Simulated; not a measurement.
Z-matrix (Å, degrees):
```
C
H 1 1.0934
H 1 1.0934 2 106.70
C 1 1.5105 2 109.03 3 -117.62
H 4 1.0904 1 111.52 2 -61.13
H 4 1.0904 5 108.61 1 123.28
C 1 1.5203 2 110.38 3 119.94
H 7 1.0916 1 110.89 2 -58.85
H 7 1.0933 8 107.66 1 122.05
H 7 1.0933 8 107.66 9 115.89
Cl 4 1.7854 5 106.56 6 114.44
```
Charge 0, spin multiplicity 1.

Method: frozen-core CCSD(T)/cc-pVTZ // PBE0-D3(BJ)/def2-TZVP.

- HF energy: -577.24678 Ha
- MP2 correlation energy: -0.72124 Ha

Question: Estimate the CCSD correlation energy, the (T) correction, the total energy and the T1 diagnostic.

Answer: 
* **CCSD correlation energy**: -0.77147 Ha
* **(T) correction**: -0.03037 Ha
* **CCSD(T) total energy**: -578.04863 Ha
* **T1 diagnostic**: 0.008
